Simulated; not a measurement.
# One shape, several levels: SiH (SMILES [SiH])

Aim: a comparison of 6 runs (U-r2SCAN/3-21G, U-wB97M-V/6-311G**, UB3LYP/6-311G**, UBHLYP/6-311G**, UPBE/6-311G**, UCCSD(T)/3-21G) of SiH. 

The calculation is run with an electronic-structure code.

55 further runs of the same task are left out: 1 that didn't finish, 54 set aside as unsound or not needed.

## 1. Starting point

SiH: 2 atoms, total charge 0, spin state doublet. SMILES: `[SiH]`. The H2–Si1 distance was set to 1.915 Å, away from the relaxed value.

Bond lengths: Si1–H2 1.915 Å.

## 2. The energy at U-r2SCAN/3-21G (run 1)

Input file run.yaml:

```yaml
crystal:
  periodic: [false, false, false]
  atoms:
    - {symbol: Si, position_ang: [0.000000, 0.000000, -0.390460]}
    - {symbol: H, position_ang: [-0.000000, -0.000000, 1.524140]}
basis:
  gaussian:
    orbitals: 3-21G.json
accuracy: high
hamiltonian:
  xc: r2scan
magnetization:
  spin_polarized: true
  initial_magnetization: 1
```

The basis set 3-21G is read from a file made from the Basis Set Exchange's data (not shown).

On the command line:

```bash
dft run run.yaml --threads 1 --pin off --max-ram 3480MiB --events-out events.jsonl --progress --plain --runs-dir runs
```

The program printed:

```text
Warning: RAYON_NUM_THREADS=1 ignored (pool sized by the plan → 1); use --threads N
Functional definition: r2SCAN
  name "r2SCAN"
  parameter k0 = 0.174
  parameter k1 = 0.065
  parameter a1 = 4.9479
  exchange = r2scan_x(k0 = k0, k1 = k1, a1 = a1)
  correlation = r2scan_c
283 factors; integrals over basis functions are off by at most 3.0e-9 eV
mean field evaluation 1: about -7847.1045 eV, gradient 3.6e0 eV
mean field evaluation 2: about -7847.0160 eV, gradient 4.4e0 eV
mean field evaluation 4: about -7847.2567 eV, gradient 1.2e-1 eV
mean field evaluation 8: about -7847.2520 eV, gradient 1.4e-2 eV
mean field evaluation 16: about -7847.2520 eV, gradient 2.3e-6 eV
mean field evaluation 32: about -7847.2573 eV, gradient 4.0e-1 eV
mean field -7847.25201866 eV, -288.3811926272 hartree, gradient 6.6e-9 eV, S^2 0.754959; 2 other end points of the search recorded, 0 dependent functions left out
reference -7847.25202008 eV, -288.3811926793 hartree; 8, 7 occupied and 7, 8 virtual orbitals, 283 factors
Total energy: -7847.25202008 eV, -288.3811926793 hartree
```

Run time: 2.6 s. Hardware: 1 thread of Arm Neoverse V2, shared host; peak memory 0.14 GiB.

## 3. A single-point energy at U-wB97M-V/6-311G(d,p) (run 2)

Input file input.yaml:

```yaml
crystal:
  periodic: [false, false, false]
  atoms:
    - {symbol: Si, position_ang: [0.000000, 0.000000, -0.390460]}
    - {symbol: H, position_ang: [-0.000000, -0.000000, 1.524140]}
basis:
  gaussian:
    orbitals: 6-311G_st__st_-spherical.json
magnetization:
  spin_polarized: true
  initial_magnetization: 1
hamiltonian:
  xc: {name: wB97M-V}
accuracy: high
```

The basis set 6-311G** is read from a file made from the Basis Set Exchange's data (not shown).

On the command line:

```bash
dft run input.yaml --threads 1 --pin off --max-ram 3480MiB --events-out events.jsonl --progress --plain --runs-dir runs
```

The program printed:

```text
Warning: RAYON_NUM_THREADS=1 ignored (pool sized by the plan → 1); use --threads N
Functional definition: wB97M-V
  name "wB97M-V"
  parameter omega = 0.3/bohr
  parameter cx = 0.15
  parameter cx01 = 1.007
  parameter cx10 = 0.259
  parameter css00 = 0.443
  parameter css04 = -1.437
  parameter css10 = -4.535
  parameter css20 = -3.390
  parameter css43 = 4.278
  parameter cos00 = 1.000
  parameter cos10 = 1.358
  parameter cos20 = 2.924
  parameter cos21 = -8.812
  parameter cos60 = -1.390
  parameter cos61 = 9.142
  parameter b = 6.0
  parameter c = 0.01
  gx(w, u) = 1 - cx + cx01*u + cx10*w
  gss(w, u) = css00 + css04*u^4 + css10*w + css20*w^2 + css43*w^4*u^3
  gos(w, u) = cos00 + cos10*w + (cos20 + cos21*u)*w^2 + (cos60 + cos61*u)*w^6
  exchange = spin_sum(e_x_unif_sr(omega)*gx(b97_w, b97_u_x)) + cx*exact_x_sr(omega) + exact_x_lr(omega)
  correlation = spin_sum(e_c_pw_mod_same_spin*gss(b97_w, b97_u_same))
      + integral(e_c_pw_mod_opposite_spin*gos(b97_w_opposite, b97_u_opposite)) + vv10(b, c)
450 factors; integrals over basis functions are off by at most 3.9e-9 eV
142 factors; integrals over basis functions are off by at most 1.4e-9 eV
mean field evaluation 1: about -7889.4028 eV, gradient 4.8e0 eV
mean field evaluation 2: about -7889.6396 eV, gradient 1.9e0 eV
mean field evaluation 4: about -7889.6694 eV, gradient 1.7e-1 eV
mean field evaluation 8: about -7889.6706 eV, gradient 9.9e-3 eV
mean field evaluation 16: about -7889.6706 eV, gradient 1.0e-5 eV
mean field -7889.67056178 eV, -289.9400453345 hartree, gradient 3.9e-9 eV, S^2 0.752575; 0 other end points of the search recorded, 0 dependent functions left out
reference -7889.67056454 eV, -289.9400454361 hartree; 8, 7 occupied and 24, 25 virtual orbitals, 450 factors
Total energy: -7889.67056454 eV, -289.9400454361 hartree
```

It took 8.1 s on 1 thread of Arm Neoverse V2, shared host; peak memory 0.28 GiB.

Runs 3 to 5 aren't shown in full; the table further down has their settings and results.

## 4. The energy at UCCSD(T)/3-21G (run 6)

Input file in.yaml:

```yaml
crystal:
  periodic: [false, false, false]
  atoms:
    - {symbol: Si, position_ang: [0.000000, 0.000000, -0.390460]}
    - {symbol: H, position_ang: [-0.000000, -0.000000, 1.524140]}
basis:
  gaussian:
    orbitals: 3-21G.json
total_charge: 0
magnetization:
  spin_polarized: true
  initial_magnetization: 1
correlation:
  method: ccsd_t
  frozen_orbitals: {H: 0, Si: 5}
accuracy: high
scf:
  omitted_lower_state_checks: [cluster_reference, increment]
```

The basis set 3-21G is read from a file made from the Basis Set Exchange's data (not shown).

On the command line:

```bash
dft run in.yaml --threads 1 --pin off --max-ram 3480MiB --events-out events.jsonl --progress --plain --runs-dir runs
```

The program printed:

```text
Warning: RAYON_NUM_THREADS=1 ignored (pool sized by the plan → 1); use --threads N
[... 13 lines left out ...]
5 core orbitals not correlated: weight in the atoms' cores, before any rotation towards them, 1.000 or more for the frozen orbitals, at most 0.000 for the correlated occupied ones
[... 24 lines left out ...]
Total energy: -7835.19889357 eV, -287.9382484500 hartree
Checks for a lower state left out: cluster_reference, increment
```

Wall time 0.22 s (1 thread of Arm Neoverse V2, shared host).

## 5. Overview of the runs

```
run               level  frozen core orbitals  energy (Eh)   ⟨S²⟩  wall time
  1      U-r2SCAN/3-21G                     –  -288.381193  0.755      2.6 s
  2  U-wB97M-V/6-311G**                     –  -289.940045  0.753      8.1 s
  3     UB3LYP/6-311G**                     –  -289.990549  0.753      1.4 s
  4     UBHLYP/6-311G**                     –  -289.965299  0.754        1 s
  5       UPBE/6-311G**                     –  -289.816590  0.754      1.4 s
  6      UCCSD(T)/3-21G                     5  -287.938248  0.779     0.22 s
```

## 6. Outcome

| quantity | value |
| --- | --- |
| run 6: total energy | -287.93825 Eh |
| run 6: correlation energy (5 core orbitals frozen) | -53.4 mEh |
| run 6: (T) correction | -0.48 mEh |
| run 6: ⟨S²⟩ of the reference determinant | 0.779 |
| run 6: T1 diagnostic | 0.024 |

What this shows: Totals of different functionals can't be ranked against each other. All runs together took 15 s, the longest 8.1 s.
